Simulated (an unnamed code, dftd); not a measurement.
Reaction: C3H4 (SMILES CC#C) → C3H3 (SMILES [C]#CC, doublet) + H (doublet) (the C-H bond breaks)
Each species at its own B3LYP-D3(BJ)/def2-TZVP minimum (unnamed code).

Wanted: bond dissociation energy (0 K, harmonic B3LYP-D3(BJ) zero-point energies), in kcal/mol. Open shells are spin-unrestricted; no spin-orbit coupling. Correlated methods leave the cores frozen. Rows without X2C or -DK are non-relativistic. CBS(X,Y): correlation extrapolated as X^-3, Hartree-Fock from the larger set. A bracket is a step between two methods taken in the basis named. Functionals run without relativity, which enters their misses. 'core' is core correlation in cc-pwCVTZ, 'X2C' scalar relativity in cc-pVTZ-DK, both at CCSD(T). For partners of very few electrons the exact lower level stands in for a higher one. The UHF reference of C3H3 ([C]#CC, doublet) is spin-contaminated (<S^2> up to 0.09 over the pure value in the sets run). The determinant of C3H3 ([C]#CC, doublet) is a saddle point of the SCF energy; a lower one exists, which strains HF and MP2.

| level | program | bond dissociation energy (kcal/mol) | difference against the last row |
|---|---|---|---|
| PBE-D4/def2-TZVPD | unnamed code + dftd4 | 127.2 | -4.4 |
| PBE/def2-TZVPD | unnamed code | 127.0 | -4.6 |
| r2SCAN-D4/def2-TZVPD | unnamed code + dftd4 | 126.9 | -4.7 |
| B3LYP-D3(BJ)/def2-TZVPD | unnamed code + dftd3 | 130.3 | -1.3 |
| PBE0-D3(BJ)/def2-TZVPD | unnamed code + dftd3 | 129.3 | -2.3 |
| PBE0/def2-TZVPD | unnamed code | 129.2 | -2.4 |
| wB97X-V/def2-TZVPD | unnamed code | 131.9 | 0.3 |
| MP2/cc-pVDZ | unnamed code | 126.7 | -4.9 |
| CCSD/cc-pVTZ | unnamed code | 129.8 | -1.8 |
| CCSD/cc-pVQZ | unnamed code | 131.0 | -0.6 |
| CCSD(T)/cc-pVQZ | unnamed code | 130.7 | -0.9 |
| CCSDT(Q)/cc-pVDZ | unnamed code | 121.7 | -9.9 |
| CCSD(T)/CBS(cc-pVTZ,cc-pVQZ) + [CCSDT(Q) - CCSD(T)]/cc-pVDZ + core + X2C | unnamed code | 131.6 | 0.0 |
